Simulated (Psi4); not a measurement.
**C2H5NO (Acetaldoxime) at PBE0/def2-SVP**

Aim: the vertical ionisation energy of C2H5NO (Acetaldoxime) at PBE0/def2-SVP, from 2 runs. 

The results are computed with Psi4 1.11.

### Step 1. The molecule

C2H5NO has 9 atoms, charge 0, and is taken as a singlet. As SMILES, `C/C=N/O`. The shape is that of a PBE0-D4/def2-TZVP optimisation. This is one conformer, not always the lowest.

Bond lengths: C1–C2 1.484 Å, C2–N3 1.265 Å, N3–O4 1.386 Å, C1–H5 1.094 Å, C1–H6 1.090 Å, C1–H7 1.094 Å, C2–H8 1.092 Å, O4–H9 0.961 Å. Some angles: C1–C2–N3 120.1°, C2–N3–O4 111.8°, C1–C2–H8 119.8°, N3–C2–H8 120.1°, C2–C1–H5 110.7°, C2–C1–H6 110.4°, C2–C1–H7 110.7°, N3–O4–H9 102.9°, H5–C1–H6 109.0°, H5–C1–H7 107.0°.

### Step 2. The energy at PBE0/def2-SVP

run.py reads:

```python
import psi4

psi4.set_memory(1600000000)
psi4.set_num_threads(1)
psi4.core.set_output_file('psi4.out', False)

geom = psi4.geometry("""
0 1
C     -0.999280     0.587920     0.688160
C     -0.158930    -0.219510    -0.230580
N      1.101880    -0.122630    -0.187900
O      1.712900    -0.949740    -1.116540
H     -1.619700    -0.060530     1.313900
H     -0.373670     1.207730     1.329990
H     -1.679180     1.232480     0.123170
H     -0.631750    -0.898110    -0.944170
H      2.647720    -0.777630    -0.976020
units angstrom
symmetry c1
""")

options = {'basis': 'def2-SVP', 'puream': True, 'e_convergence': 1e-09, 'd_convergence': 1e-08, 'scf_type': 'pk', 'dft_radial_points': 99, 'dft_spherical_points': 590}
psi4.set_options(options)

e = psi4.energy("PBE0")
print(f'PBE0 energy: {e:.10f} Eh')
```

Launch:

```bash
$ python run.py
```

psi4.out:

```text
[...]
  Running in c1 symmetry.
[...]
  Nuclear repulsion =  118.021263467320495
[...]
  Multiplicity = 1
[...]
  Nalpha       = 16
  Nbeta        = 16
[...]
    Number of basis functions: 81
[...]
   @RKS iter   1:  -208.53031735553296   -3.09034e-01   7.85610e-03 ADIIS/DIIS
[...]
   @RKS iter  11:  -208.73892510655745   -2.87059e-12   6.48815e-09 DIIS
[...]
    Orbital Energies [Eh]
    ---------------------
    Doubly Occupied:
       1A    -19.240808     2A    -14.430549     3A    -10.262004
       4A    -10.236013     5A     -1.101194     6A     -0.881846
       7A     -0.740068     8A     -0.578225     9A     -0.551331
      10A     -0.471583    11A     -0.449353    12A     -0.418295
      13A     -0.405324    14A     -0.395443    15A     -0.284990
      16A     -0.263931
[...]
  @RKS Final Energy:  -208.73892510655745
   => Energetics <=
    Nuclear Repulsion Energy =            118.0212634673204946
    One-Electron Energy =                -516.9680828844053622
    Two-Electron Energy =                 211.4029813734830725
    DFT Exchange-Correlation Energy =     -21.1950870629556718
    Empirical Dispersion Energy =           0.0000000000000000
    VV10 Nonlocal Energy =                  0.0000000000000000
    Total Energy =                       -208.7389251065574456
[...]
 Multipole Moments:
 ------------------------------------------------------------------------------------
     Multipole            Electronic (a.u.)      Nuclear  (a.u.)        Total (a.u.)
 ------------------------------------------------------------------------------------
 L = 1.  Multiply by 2.5417464519 to convert [e a0] to [Debye]
 Dipole X            :          3.5439988           -3.7131397           -0.1691409
 Dipole Y            :         -1.5270381            1.5912147            0.0641766
 Dipole Z            :         -1.8345538            1.9126704            0.0781165
 Magnitude           :                                                    0.1970519
[...]
```

Standard output:

```text
PBE0 energy: -208.7389251066 Eh
```

Wall time 11 s (1 thread of AMD EPYC 9R45 (Zen 5), shared host); peak memory 0.79 GiB.

### Step 3. The doublet cation, same level

c2h5no.dat reads:

```
memory 1600 mb

molecule mol {
  1 2
  C
  C 1 r2
  N 2 r3 1 a3
  O 3 r4 2 a4 1 d4
  H 1 r5 2 a5 3 d5
  H 1 r6 5 a6 2 d6
  H 1 r7 6 a7 5 d7
  H 2 r8 3 a8 4 d8
  H 4 r9 3 a9 2 d9

  r2 = 1.483986
  r3 = 1.265247
  a3 = 120.11571
  r4 = 1.385579
  a4 = 111.78489
  d4 = 179.99702
  r5 = 1.094056
  a5 = 110.65456
  d5 = -120.77909
  r6 = 1.089724
  a6 = 109.01471
  d6 = -121.62904
  r7 = 1.094045
  a7 = 109.01679
  d7 = 116.46262
  r8 = 1.092368
  a8 = 120.06118
  d8 = -0.00047
  r9 = 0.960862
  a9 = 102.94959
  d9 = 179.9984
  symmetry c1
}

set globals {
  basis                def2-SVP
  reference            uks
  puream               true
  e_convergence        1e-09
  d_convergence        1e-08
  scf_type             pk
  dft_radial_points    99
  dft_spherical_points 590
  maxiter              100
}

result, w = energy("pbe0", return_wfn=True)
print_variables()
```

Launch:

```bash
$ psi4 -n 1 c2h5no.dat c2h5no.out
```

c2h5no.out:

```text
[...]
  Running in c1 symmetry.
[...]
  Nuclear repulsion =  118.021252940373714
[...]
  Multiplicity = 2
[...]
  Nalpha       = 16
  Nbeta        = 15
[...]
    Number of basis functions: 81
[...]
   @UKS iter   1:  -208.24296983396204   -2.16870e-02   6.34237e-03 DIIS/ADIIS
[...]
   @UKS iter  14:  -208.38218789781470   -4.14957e-12   8.41312e-09 DIIS
[...]
   @S^2 Observed:                7.537129403E-01
[...]
    Orbital Energies [Eh]
    ---------------------
    Alpha Occupied:
       1A    -19.596450     2A    -14.739705     3A    -10.573661
       4A    -10.461338     5A     -1.432236     6A     -1.198627
       7A     -0.992375     8A     -0.866633     9A     -0.836894
      10A     -0.767609    11A     -0.764090    12A     -0.678733
      13A     -0.669119    14A     -0.623701    15A     -0.583157
      16A     -0.572714
    Alpha Virtual:
      17A     -0.280749    18A     -0.162581    19A     -0.121546
      20A     -0.075399    21A     -0.062465    22A     -0.039543
      23A     -0.038576    24A      0.032771    25A      0.066023
[...]
  @UKS Final Energy:  -208.38218789781470
   => Energetics <=
    Nuclear Repulsion Energy =            118.0212529403737136
    One-Electron Energy =                -507.9740982676497083
    Two-Electron Energy =                 202.4793374793772216
    DFT Exchange-Correlation Energy =     -20.9086800499159047
    Empirical Dispersion Energy =           0.0000000000000000
    VV10 Nonlocal Energy =                  0.0000000000000000
    Total Energy =                       -208.3821878978147026
[...]
 Multipole Moments:
 ------------------------------------------------------------------------------------
     Multipole            Electronic (a.u.)      Nuclear  (a.u.)        Total (a.u.)
 ------------------------------------------------------------------------------------
 L = 1.  Multiply by 2.5417464519 to convert [e a0] to [Debye]
 Dipole X            :          0.0000326            0.0000258            0.0000584
 Dipole Y            :         -1.4401923            1.6533955            0.2132032
 Dipole Z            :          4.1478353           -4.1525853           -0.0047500
 Magnitude           :                                                    0.2132561
[...]
```

Wall time 18 s (1 thread of AMD EPYC 9R45 (Zen 5), shared host); peak memory 0.79 GiB.

### Step 4. What came out

At PBE0/def2-SVP:

| quantity | value |
| --- | --- |
| singlet C2H5NO: total energy | -208.73893 Eh |
| singlet C2H5NO: dipole moment | 0.50 D |
| singlet C2H5NO: HOMO energy | -7.18 eV |
| singlet C2H5NO: LUMO energy | 0.42 eV |
| singlet C2H5NO: HOMO–LUMO gap | 7.60 eV |
| doublet cation: total energy | -208.38219 Eh |
| doublet cation: HOMO energy (highest over α and β) | -15.37 eV |
| doublet cation: LUMO energy (lowest over α and β) | -12.22 eV |
| doublet cation: ⟨S²⟩ | 0.754 |
| vertical ionisation energy (to the doublet cation) | 9.707 eV |

What this shows: Removing an electron at fixed nuclei costs 9.71 eV (224 kcal/mol). −ε(HOMO) before ionisation, 7.18 eV, is 2.53 eV below this ionisation energy.
